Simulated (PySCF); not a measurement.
Estimate the missing entries of this data sheet.

Compound: trans-2-butenoic acid, C₄H₆O₂.
Geometry (PBE0-D3(BJ)/def2-SVP, Å), atoms numbered from 1 in this order:
```xyz
12
C4H6O2 angstrom
C      2.0106    0.2804   -0.2348
C      0.5395    0.3846   -0.0484
C     -0.3062   -0.6527    0.0099
C     -1.7624   -0.5225    0.1944
O     -2.5220   -1.4578    0.2517
O     -2.1868    0.7501    0.2935
H      2.5433    0.7311    0.6194
H      2.3420   -0.7620   -0.3421
H      2.3299    0.8439   -1.1273
H      0.1174    1.3915    0.0490
H      0.0413   -1.6857   -0.0787
H     -3.1466    0.6993    0.4134
```

```json
{"property": "point group", "level": "PBE0-D3(BJ)/def2-SVP", "value": "Cs"}
{"property": "rotational constants A, B, C", "level": "PBE0-D3(BJ)/def2-SVP", "value": "?"}
{"property": "dipole moment", "level": "wB97X-D/def2-SVPD", "value": "2.97 D"}
{"property": "HOMO energy", "level": "wB97X-D/def2-SVPD", "value": "?"}
{"property": "LUMO energy", "level": "wB97X-D/def2-SVPD", "value": "0.44 eV"}
{"property": "lowest singlet excitation", "level": "TDDFT wB97X-D/def2-SVPD", "value": "5.19 eV (239 nm, f = 0.000)"}
{"property": "strongest line among the 10 lowest singlet transitions", "level": "TDDFT wB97X-D/def2-SVPD", "value": "S2 at 6.36 eV (195 nm, f = 0.533)"}
{"property": "lowest triplet excitation (Tamm–Dancoff)", "level": "TDA wB97X-D/def2-SVPD", "value": "3.91 eV"}
{"property": "static isotropic polarisability", "level": "wB97X-D/def2-SVPD", "value": "59.5 au"}
{"property": "vertical ionisation energy", "level": "ΔSCF wB97X-D/def2-SVPD", "value": "10.15 eV"}
{"property": "electronic spatial extent ⟨r²⟩ about the centre of nuclear charge", "level": "wB97X-D/def2-SVPD", "value": "?"}
{"property": "13C chemical shifts (computed TMS as zero) by class", "level": "GIAO PBE0/pcSseg-1", "value": "?"}
{"property": "1H chemical shifts (computed TMS as zero) by class", "level": "GIAO PBE0/pcSseg-1", "value": "7.14 (H10), 5.75 (H11), 5.33 (H12), 2.01 (H7/H8/H9) ppm"}
{"property": "isotropic shieldings of nuclei other than C and H, by class", "level": "GIAO PBE0/pcSseg-1", "value": "-101 (O5), 137 (O6) ppm"}
{"property": "largest of the computed one-bond spin–spin couplings (means over like bonds)", "level": "B3LYP/pcJ-1, spin–dipole term left out", "value": "13C–1H +170.8 (C3–H11), 13C–1H +162.8 (C2–H10), 13C–1H +134.1 (C1–H7 and 2 like it), 13C–13C +79.7 (C3–C4), 17O–1H -77.5 (O6–H12), 13C–13C +73.9 (C2–C3), 13C–13C +45.5 (C1–C2), 17O–13C +31.0 (O6–C4) Hz"}
{"property": "core binding energies", "level": "ΔSCF SCAN, pcX-2 on the ionised atom, pcseg-1 elsewhere, spin-free X2C", "value": "?"}
```

Gas-phase values; electronic properties from PySCF, density fitting. Isolated species at its PBE0-D3(BJ)/def2-SVP geometry (one conformer only). NMR classes are plain means over equivalent atoms (diastereotopic ones count apart unless rotation or inversion swaps them), as if these changed places fast; in this geometry the members of some classes differ.

(1) What are the rotational constants A, B, C?

(2) Give the core binding energies.

(3) Give the electronic spatial extent ⟨r²⟩ about the centre of nuclear charge.

(4) The HOMO energy?

(5) What are the 13C chemical shifts (computed TMS as zero) by class?

Results:

(1) 9.980, 1.939, 1.640 GHz.

(2) C1s 290.8 (C3), C1s 291.1 (C2), C1s 291.3 (C1), C1s 294.5 (C4), O1s 537.4 (O5), O1s 539.8 (O6) eV.

(3) 714 bohr².

(4) -9.84 eV.

(5) 167.3 (C4), 155.4 (C2), 129.1 (C3), 21.5 (C1) ppm.

The principal polarisabilities are 40.2, 54.5 and 84.0 au; their mean is the isotropic value. No computed singlet falls in the visible range (750 to 380 nm, 1.65 to 3.26 eV); S1 lies 1.93 eV above its blue end. A dipole of 2.97 D is allowed in Cs, and pure rotational transitions are dipole-allowed.

For the spin–spin coupling job (B3LYP/pcJ-1), time: 28 s of wall time. Hardware: one thread of an Arm Neoverse V1, on a shared host.
